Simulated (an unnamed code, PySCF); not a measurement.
Stretching the B1–H2 bond in BH (multiplicity 1 held). Energies count from the point at 1.233 Å.


```tsv
level	energy at R = 4.932 Å (eV)	minus FCI/cc-pVTZ	cost
R-HF/6-31G*	7.603	3.991	-
R-HF/cc-pVTZ	7.099	3.488	-
U-HF/cc-pVTZ	2.845	-0.767	-
R-PBE/cc-pVTZ	4.711	1.099	×1
U-PBE/cc-pVTZ	3.527	-0.085	-
R-r2SCAN/cc-pVTZ	5.041	1.429	×2
U-r2SCAN/cc-pVTZ	3.541	-0.071	-
R-B3LYP/cc-pVTZ	5.272	1.660	×1
U-B3LYP/cc-pVTZ	3.629	0.018	-
R-wB97X-V/cc-pVTZ	6.567	2.955	×2
U-wB97X-V/cc-pVTZ	3.600	-0.012	-
R-MP2/6-31G*	4.304	0.692	-
R-MP2/cc-pVTZ	5.007	1.395	-
U-MP2/cc-pVTZ	3.301	-0.311	-
R-SCS-MP2/cc-pVTZ	4.587	0.975	-
U-SCS-MP2/cc-pVTZ	3.355	-0.256	-
R-CCSD/cc-pVTZ	3.937	0.325	-
U-CCSD/cc-pVTZ	3.585	-0.027	-
R-CCSD(T)/cc-pVTZ	2.909	-0.703	×2
U-CCSD(T)/cc-pVTZ	3.606	-0.005	-
R-CCSDT/cc-pVTZ	3.616	0.004	-
R-CCSDT(Q)/cc-pVTZ	3.617	0.005	×10
CASSCF(4,5)/cc-pVTZ	3.352	-0.260	-
SC-NEVPT2 on CASSCF(4,5)/cc-pVTZ	3.456	-0.156	-
FIC-NEVPT4(SD) on CASSCF(4,5)/cc-pVTZ	3.554	-0.058	-
FIC-MRCISD on CASSCF(4,5)/cc-pVTZ	3.583	-0.029	-
FIC-MRCISD+Q on CASSCF(4,5)/cc-pVTZ	3.584	-0.028	-
FCI/cc-pVTZ	3.612	0.000	-
```

 Full CI is exact for the correlated electrons in its own basis alone.

The rows run from 2.845 (U-HF/cc-pVTZ) to 7.603 eV (R-HF/6-31G*). In cc-pVTZ the value moves R-HF 7.099, R-MP2 5.007, R-CCSD 3.937, R-CCSD(T) 2.909, a shift of -4.191 from R-HF to R-CCSD(T). At this length R-CCSD ends 0.325 eV above full CI and R-CCSD(T) falls 0.703 eV below it: both are failures of these methods on a closed-shell reference as the bond breaks, not the bond's true energy. The 4 U-functionals in cc-pVTZ without D3 or D4 span 0.103, from U-PBE to U-B3LYP.

Restricted levels (R-, RO-) in cc, def2 and unpolarised 6-31G sets keep to the state of the molecule at rest. U- levels take the lowest unrestricted solution at each point, which mixes spins at long bonds. Active spaces are followed from rest. Full CI gives the lowest state of the spin. Levels need not reach the same state.

Cores are frozen in the correlated methods. Rows in 6-31G* carry no dispersion term and start afresh at each structure (6-31G* with six Cartesian d functions). MP2/6-31G* freezes PySCF's default core.

Doubts at one or more of the structures used: a restricted determinant that unrestricted orbitals would lower (R-HF/6-31G*, R-HF/cc-pVTZ, R-PBE/cc-pVTZ, R-r2SCAN/cc-pVTZ, R-B3LYP/cc-pVTZ, R-wB97X-V/cc-pVTZ, R-MP2/6-31G*, R-MP2/cc-pVTZ, R-SCS-MP2/cc-pVTZ, R-CCSD/cc-pVTZ, R-CCSD(T)/cc-pVTZ, R-CCSDT/cc-pVTZ, R-CCSDT(Q)/cc-pVTZ); a spin-contaminated determinant (U-HF/cc-pVTZ, U-PBE/cc-pVTZ, U-r2SCAN/cc-pVTZ, U-B3LYP/cc-pVTZ, U-wB97X-V/cc-pVTZ, U-MP2/cc-pVTZ, U-SCS-MP2/cc-pVTZ, U-CCSD/cc-pVTZ, U-CCSD(T)/cc-pVTZ); other coupled-cluster roots lie near (R-CCSD/cc-pVTZ, R-CCSD(T)/cc-pVTZ, R-CCSDT/cc-pVTZ, R-CCSDT(Q)/cc-pVTZ); T1 above 0.05 (R-CCSD/cc-pVTZ, U-CCSD/cc-pVTZ, R-CCSD(T)/cc-pVTZ, U-CCSD(T)/cc-pVTZ, R-CCSDT/cc-pVTZ, R-CCSDT(Q)/cc-pVTZ).

The values were computed with the unnamed code (Gaussian orbitals); PySCF for 6-31G* rows.

Costs are rough ratios of core time to R-PBE/cc-pVTZ (about 0.5 s over the structures, on one shared machine); a dash marks a level with no comparable run of its own.

The unnamed code is a program for electronic structure.
